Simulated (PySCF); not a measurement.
Gas-phase reaction: (CH3)2SiF2 + 6 CH2 + 2 SiHF2 → 3 vinylsilane + 2 CHF3

Computed with PySCF (xtb for GFN2) and rigid-rotor harmonic-oscillator thermochemistry at 1 bar. † marks an energy on the PBE0/def2-TZVP geometry and frequencies; other levels use their own. MP2 freezes the core. Open shells (unrestricted): CH2 (multiplicity 3), SiHF2 (multiplicity 2); the rest are closed-shell singlets. GFN2 has no spin-polarisation term. B3LYP is the form with VWN-RPA correlation. SiHF2: computed as isolated molecules; such fragments, hydroxides, amides, oligomers or adducts are transient or little studied in the gas. MP2 isn't extrapolated to the basis-set limit; its ΔH°(298 K) is -1420.3 kJ in def2-SVP and -1335.3 kJ in def2-TZVPP. The harmonic model lacks anharmonicity and excited electronic states, which grow with temperature; levels with a mode under 35 cm⁻¹ are left out. Internal rotation in (CH3)2SiF2, vinylsilane is treated as a harmonic vibration of one conformer, which makes the entropy rough.

ΔH° and ΔS° at 298 K: B3LYP/def2-TZVP† -1341 kJ, -676 J/K; GFN2-xTB -2443 kJ, -677 J/K; HF/def2-TZVP† -521 kJ, -676 J/K; MP2/def2-SVP† -1420 kJ, -676 J/K; PBE0/def2-SVP† -1534 kJ, -676 J/K.

Q: With the heat capacities included, give log10 K (1 bar) at 600, 1400, 1600, 1800, 2500 K from B3LYP/def2-TZVP†, GFN2-xTB, HF/def2-TZVP†, MP2/def2-SVP†, PBE0/def2-SVP†.

A: 
```
T (K)  B3LYP/def2-TZVP†  GFN2-xTB  HF/def2-TZVP†  MP2/def2-SVP†  PBE0/def2-SVP†
-----  ----------------  --------  -------------  -------------  --------------
600                80.8     176.8            9.4           87.7            97.6
1400               13.8      55.2          -16.8           16.7            21.0
1600                7.6      44.0          -19.2           10.2            13.9
1800                2.9      35.3          -20.9            5.2             8.5
2500               -7.5      16.0          -24.6           -5.8            -3.5
```
